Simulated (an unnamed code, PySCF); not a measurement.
Species: C₂H₃F₃O₂Si, net charge 0, singlet state. 
Coordinates optimised at B3LYP-D3(BJ)/def2-TZVP (unnamed code):
```
O
C 1 1.3755
O 2 1.1968 1 121.36
C 2 1.4954 3 127.00 1 180.00
H 4 1.0858 2 109.78 3 0.00
H 4 1.0909 5 110.33 2 120.83
H 4 1.0909 5 110.33 6 118.34
Si 1 1.6384 2 122.45 3 0.00
F 8 1.5697 1 112.21 2 62.10
F 8 1.5697 9 109.81 1 125.52
F 8 1.5717 9 108.38 10 118.22
```


Quantity: enthalpy of formation at 298 K (from the atomisation energy, B3LYP-D3(BJ)/def2-TZVP harmonic zero-point and thermal terms from PySCF, and the atoms' enthalpies of formation in the G2/97 table, which holds older values for B and Si; no spin-orbit terms, and no core term in the frozen-core levels), in kcal/mol. Valence correlation only, unless marked. Open shells are spin-unrestricted. No spin-orbit coupling. Non-relativistic. The coupled-cluster limit lacks core correlation, which all-electron functionals hold. CBS marks a two-point X^-3 extrapolation of the correlation energy; Hartree-Fock from the larger set.

```csv
level,program,enthalpy of formation at 298 K (kcal/mol)
PBE/def2-TZVPD,unnamed code,-430.3
r2SCAN-D3(BJ)/def2-TZVPD,unnamed code + dftd3,-412.4
```

### Question
Predict the CCSD(T)/CBS(cc-pV(T+d)Z,cc-pV(Q+d)Z) result (unnamed code).

### Answer
-413.2 kcal/mol, so r2SCAN-D3(BJ)/def2-TZVPD differs from it by 0.8 kcal/mol.
